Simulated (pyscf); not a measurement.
# Concerted two-bond exchange: H₃C–O⁻ (SMILES C[O-]) + H₃C–O–CH₃ (SMILES COC) -> H₃C–O–CH₂–O⁻ (SMILES COC[O-]) + CH₄ (SMILES C)

Gas phase, singlet surface, charge -1. Bonds broken: C1–H3, C6–O7. Bonds formed: C1–O7, H3–C6. Single points on ωB97X-D3(BJ)/def2-SVPD structures (PySCF, gas phase).

Transition state (Å):

```xyz
14

C     -1.4879    -0.8460     0.6927
O     -2.1686    -0.5896     1.7551
H     -0.9850     0.2594     0.2523
H     -2.0322    -1.1380    -0.2422
H     -0.5447    -1.4424     0.7903
C     -1.0948     1.6860     0.4355
O     -0.0153     1.3905    -1.1689
C      1.2317     0.9722    -0.7846
H     -1.5726     1.2790     1.3715
H     -1.8600     2.1173    -0.2167
H     -0.3214     2.4239     0.6857
H      1.2049     0.0754    -0.1187
H      1.8150     1.7528    -0.2281
H      1.8531     0.6873    -1.6627
```

One imaginary mode, 1264i cm⁻¹; descent along it reached the two sides named, in the forms told below.

```
bond   change  reactant side (Å)  saddle  product side
-----  ------  -----------------  ------  ------------
C1–H3  breaks              1.136   1.292           2.8
C6–O7  breaks              1.419   1.956           3.3
C1–O7   forms                4.0     3.3         1.536
H3–C6   forms                3.2   1.442         1.101
```

Electronic energies relative to the separated reactants (kJ/mol):

```
level                    barrier  reaction energy  reverse barrier
-----------------------  -------  ---------------  ---------------
ωB97X-D3(BJ)/def2-TZVPD    238.2           -114.5            352.7
PBE/def2-TZVPD             154.5           -118.1            272.5
r²SCAN/def2-TZVPD          170.4           -123.5            293.9
B3LYP-D3(BJ)/def2-TZVPD    196.2           -114.3            310.5
PBE0-D3(BJ)/def2-TZVPD     202.5           -115.1            317.6
M06-2X/def2-TZVPD          235.2           -116.5            351.6
ωB97M-D3(BJ)/def2-TZVPD    227.3           -115.9            343.2
HF/def2-TZVPD              368.0           -102.6            470.5
```

With ωB97M-D3(BJ)/def2-TZVPD energies and thermal terms (ideal gas, 1 atm, RRHO with modes under 100 cm⁻¹ raised to 100, one conformer, R ln 2 for chiral ones without a mode under 150 cm⁻¹), in kJ/mol:

| T (K) | ΔH‡ | ΔG‡ | ΔH | ΔG |
|---|---|---|---|---|
| 298 | 216.2 | 255.1 | -117.2 | -116.3 |
| 600 | 220.8 | 292.8 | -115.5 | -116.1 |
| 900 | 225.3 | 327.9 | -114.7 | -116.7 |
| 1200 | 229.4 | 361.4 | -114.5 | -117.4 |

On the reactant side the descent ends in a bound adduct (not fully relaxed), 49.0 kJ/mol under the separated species and 287.2 kJ/mol under the saddle at ωB97X-D3(BJ)/def2-TZVPD. This saddle turned up in a search for another step; its sides and bond changes are read from the two ends of the descent. The same reactants have a lower exit, to H₃C–O–CH₃ + H₃C–O⁻ (barrier +54.2 kJ/mol at ωB97M-D3(BJ)/def2-TZVPD, against +227.3 kJ/mol here). H₃C–O–CH₃ lies 49.5 kJ/mol over its isomer H₃C–CH₂–OH (electronic energy, ωB97M-D3(BJ)/def2-TZVPD). H₃C–O–CH₂–O⁻ lies 72.0 kJ/mol over its isomer H₃C–CH(O⁻)–OH (electronic energy, ωB97M-D3(BJ)/def2-TZVPD). This is the saddle that the search found; another between the same sides may lie lower.
